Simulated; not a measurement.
We consider rock-salt SrTe, described by PBEsol (plane waves, PAW).

Numerical settings: plane-wave cutoff 520 eV, 10×10×10 k mesh, scalar-relativistic PAW data made under PBE.

Cell (relaxed at this level):

```
CELL_PARAMETERS angstrom
      0.00000     3.30340     3.30340
      3.30340     0.00000     3.30340
      3.30340     3.30340     0.00000
ATOMIC_POSITIONS crystal
  Sr 0.00000 0.00000 0.00000
  Te 0.50000 0.50000 0.50000
```

Q: Predict the Young modulus, polycrystal shear modulus (Hill average), elastic constant C12, elastic constant C44 and elastic constant C11.

A: 
- Young modulus = 54.4 GPa
- polycrystal shear modulus (Hill average) = 21.8 GPa
- elastic constant C12 = 10.4 GPa
- elastic constant C44 = 14.8 GPa
- elastic constant C11 = 86.2 GPa

Elastic constants are with the ions relaxed.

Spin–orbit coupling is not included.

Computed values are for the static lattice.

The program is a first-principles code.
